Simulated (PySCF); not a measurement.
Atom-mapped SMILES (the numbers label the heavy atoms): `[O:1]=[C:2]1[CH2:3][CH2:4][O:5]1`; H(Xn) means a hydrogen on atom n.

PySCF calculation with σ from GIAO-PBE0/pcSseg-2 and structure optimised with PBE0-D3(BJ)/def2-TZVP; one computed conformer, equivalent nuclei averaged, gas phase, non-relativistic Hamiltonian.

Predict the 2D correlation tables (HSQC, COSY, HMBC).

Results:



HSQC (one-bond C–H):
```
          δH         δC
3.98 (H(C4))  60.9 (C4)
3.30 (H(C3))  41.4 (C3)
```

COSY cross peaks (H two or three bonds apart, from the bond graph; peaks can be absent where the dihedral angle is near 90°):
```
          δH            δH
3.98 (H(C4))  3.30 (H(C3))
```

HMBC (two and three bonds, from the bond graph):
```
          δH                     δC
3.98 (H(C4))  175.3 (C2), 41.4 (C3)
3.30 (H(C3))  175.3 (C2), 60.9 (C4)
```

Shifts are taken against calculated references (same method and geometry level): TMS for ¹H and ¹³C.

Shifts are as computed. Against solution values, carbons near 30 ppm lie about +3 ppm off and those near 130 ppm about +9 ppm. Of 1211 compounds with measured shifts, 218 miss one by over three times the rms of a fit or turn the order of signals round; such compounds aren't used in these exercises.

The PBE0/pcSseg-2 NMR shielding run behind this (9 atoms in its input) took 33 s (wall time) on one thread of Intel Xeon Platinum 8259CL, with a peak memory of 1 GiB. The host was shared with other jobs.
